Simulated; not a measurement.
**C5H12 (neopentane): r2SCAN/6-31G(d) (spherical functions)**

Aim: the vertical ionisation energy of C5H12 (neopentane) at r2SCAN/6-31G* (spherical functions), from 2 runs. 

The calculation is run with an electronic-structure code.

34 further runs of the same task are left out: 1 that didn't finish, 33 set aside as unsound or not needed. Runs told in other sessions of the task aren't counted.

### 1 The structure to begin with

C5H12 has 17 atoms, charge 0, and is taken as a singlet. As SMILES, `CC(C)(C)C`. The coordinates come from a PBE0-D4/def2-TZVP relaxation.

Bond lengths: C1–C2 1.526 Å, C2–C3 1.526 Å, C2–C4 1.526 Å, C2–C5 1.526 Å, C1–H6 1.094 Å, C1–H7 1.094 Å, C1–H8 1.094 Å, C3–H9 1.094 Å, C3–H10 1.094 Å, C3–H11 1.094 Å, C4–H12 1.094 Å, C4–H13 1.094 Å, C4–H14 1.094 Å, C5–H15 1.094 Å, C5–H16 1.094 Å, C5–H17 1.094 Å. Some angles: C1–C2–C3 109.5°, C1–C2–C4 109.5°, C1–C2–C5 109.5°, C3–C2–C4 109.5°, C3–C2–C5 109.5°, C4–C2–C5 109.5°, C2–C1–H6 111.1°, C2–C1–H7 111.0°, C2–C1–H8 111.0°, C2–C3–H9 111.0°.

### 2 A single-point energy at r2SCAN/6-31G(d) (spherical functions)

The input, run.yaml:

```yaml
crystal:
  periodic: [false, false, false]
  atoms:
    - {symbol: C, position_ang: [-0.374850, 0.301000, -1.448340]}
    - {symbol: C, position_ang: [0.000010, 0.000010, 0.000010]}
    - {symbol: C, position_ang: [1.416690, 0.497480, 0.272700]}
    - {symbol: C, position_ang: [-0.065370, -1.505630, 0.240090]}
    - {symbol: C, position_ang: [-0.976470, 0.707160, 0.935560]}
    - {symbol: H, position_ang: [-0.335080, 1.375390, -1.649300]}
    - {symbol: H, position_ang: [0.309310, -0.195420, -2.142440]}
    - {symbol: H, position_ang: [-1.388230, -0.044570, -1.671780]}
    - {symbol: H, position_ang: [1.712660, 0.293430, 1.305680]}
    - {symbol: H, position_ang: [1.492470, 1.576250, 0.109120]}
    - {symbol: H, position_ang: [2.138940, 0.006940, -0.386100]}
    - {symbol: H, position_ang: [0.198330, -1.750550, 1.272920]}
    - {symbol: H, position_ang: [0.626640, -2.038770, -0.418060]}
    - {symbol: H, position_ang: [-1.071600, -1.890270, 0.050780]}
    - {symbol: H, position_ang: [-0.730840, 0.508630, 1.982710]}
    - {symbol: H, position_ang: [-2.001950, 0.368790, 0.761790]}
    - {symbol: H, position_ang: [-0.950670, 1.790140, 0.784670]}
basis:
  gaussian:
    orbitals: 6-31G_st_-spherical.json
hamiltonian:
  xc: {name: r2SCAN}
accuracy: high
output: {orbitals: {seedname: orbitals}}
```

The basis set 6-31G* is read from a file made from the Basis Set Exchange's data (not shown).

Run with:

```
$ dft run run.yaml --threads 1 --pin off --max-ram 3480MiB --events-out events.jsonl --progress --plain --runs-dir runs
```

The program printed:

```text
Warning: RAYON_NUM_THREADS=1 ignored (pool sized by the plan → 1); use --threads N
Functional definition: r2SCAN
  name "r2SCAN"
  parameter k0 = 0.174
  parameter k1 = 0.065
  parameter a1 = 4.9479
  exchange = r2scan_x(k0 = k0, k1 = k1, a1 = a1)
  correlation = r2scan_c
2487 factors; integrals over basis functions are off by at most 3.3e-9 eV
mean field evaluation 1: about -5366.3986 eV, gradient 6.7e1 eV
mean field evaluation 2: about -5358.4258 eV, gradient 8.5e1 eV
mean field evaluation 4: about -5377.6781 eV, gradient 3.1e0 eV
mean field evaluation 8: about -5377.6803 eV, gradient 6.2e-2 eV
mean field evaluation 16: about -5377.6803 eV, gradient 2.0e-7 eV
mean field -5377.68031927 eV, -197.6261066104 hartree, gradient 4.5e-8 eV, S^2 0.000000; 0 other end points of the search recorded, 0 dependent functions left out
reference -5377.68031987 eV, -197.6261066324 hartree; 21, 21 occupied and 73, 73 virtual orbitals, 2487 factors
Total energy: -5377.68031987 eV, -197.6261066324 hartree
```

Run time: 22 s. Hardware: 1 thread of Arm Neoverse V2, shared host; peak memory 0.37 GiB.

### 3 The doublet cation at the same level

The input, input.yaml:

```yaml
crystal:
  periodic: [false, false, false]
  atoms:
    - {symbol: C, position_ang: [-0.374850, 0.301000, -1.448340]}
    - {symbol: C, position_ang: [0.000010, 0.000010, 0.000010]}
    - {symbol: C, position_ang: [1.416690, 0.497480, 0.272700]}
    - {symbol: C, position_ang: [-0.065370, -1.505630, 0.240090]}
    - {symbol: C, position_ang: [-0.976470, 0.707160, 0.935560]}
    - {symbol: H, position_ang: [-0.335080, 1.375390, -1.649300]}
    - {symbol: H, position_ang: [0.309310, -0.195420, -2.142440]}
    - {symbol: H, position_ang: [-1.388230, -0.044570, -1.671780]}
    - {symbol: H, position_ang: [1.712660, 0.293430, 1.305680]}
    - {symbol: H, position_ang: [1.492470, 1.576250, 0.109120]}
    - {symbol: H, position_ang: [2.138940, 0.006940, -0.386100]}
    - {symbol: H, position_ang: [0.198330, -1.750550, 1.272920]}
    - {symbol: H, position_ang: [0.626640, -2.038770, -0.418060]}
    - {symbol: H, position_ang: [-1.071600, -1.890270, 0.050780]}
    - {symbol: H, position_ang: [-0.730840, 0.508630, 1.982710]}
    - {symbol: H, position_ang: [-2.001950, 0.368790, 0.761790]}
    - {symbol: H, position_ang: [-0.950670, 1.790140, 0.784670]}
basis:
  gaussian:
    orbitals: 6-31G_st_-spherical.json
output:
  orbitals: {seedname: orbitals}
hamiltonian:
  xc: {name: r2SCAN}
accuracy: high
total_charge: 1
magnetization:
  spin_polarized: true
  initial_magnetization: 1
```

The basis set 6-31G* is read from a file made from the Basis Set Exchange's data (not shown).

Run with:

```
$ dft run input.yaml --threads 1 --pin off --max-ram 3480MiB --events-out events.jsonl --progress --plain --runs-dir runs
```

The program printed (excerpt; [...] marks lines left out):

```text
Warning: RAYON_NUM_THREADS=1 ignored (pool sized by the plan → 1); use --threads N
[... 7 set-up lines as earlier in the session ...]
2487 factors; integrals over basis functions are off by at most 3.3e-9 eV
mean field evaluation 1: about -5351.9073 eV, gradient 5.5e1 eV
mean field evaluation 2: about -5340.4604 eV, gradient 7.1e1 eV
mean field evaluation 4: about -5366.1587 eV, gradient 1.2e1 eV
mean field evaluation 8: about -5367.0811 eV, gradient 1.4e0 eV
mean field evaluation 16: about -5367.0737 eV, gradient 1.5e-2 eV
mean field evaluation 32: about -5367.0737 eV, gradient 1.9e-7 eV
mean field evaluation 64: about -5367.0734 eV, gradient 1.1e-1 eV
mean field -5367.07370886 eV, -197.2363208675 hartree, gradient 6.5e-8 eV, S^2 0.752856; 8 other end points of the search recorded, 0 dependent functions left out
reference -5367.07371014 eV, -197.2363209144 hartree; 21, 20 occupied and 73, 74 virtual orbitals, 2487 factors
Total energy: -5367.07371014 eV, -197.2363209144 hartree
```

Wall time 2.5 min (1 thread of Arm Neoverse V2, shared host); peak memory 0.6 GiB.

### 4 What came out

At r2SCAN/6-31G* (spherical functions):

| quantity | value |
| --- | --- |
| singlet C5H12: total energy | -197.62611 Eh |
| singlet C5H12: HOMO energy | -7.73 eV |
| singlet C5H12: LUMO energy | 1.95 eV |
| singlet C5H12: HOMO–LUMO gap | 9.68 eV |
| doublet cation: total energy | -197.23632 Eh |
| doublet cation: HOMO energy (highest over α and β) | -13.84 eV |
| doublet cation: LUMO energy (lowest over α and β) | -13.46 eV |
| doublet cation: ⟨S²⟩ | 0.753 |
| vertical ionisation energy (to the doublet cation) | 10.607 eV |

**Reading.** Removing an electron at fixed nuclei costs 10.61 eV (1023 kJ/mol). The negative HOMO energy of the first species, 7.73 eV, lies 2.87 eV below that difference.
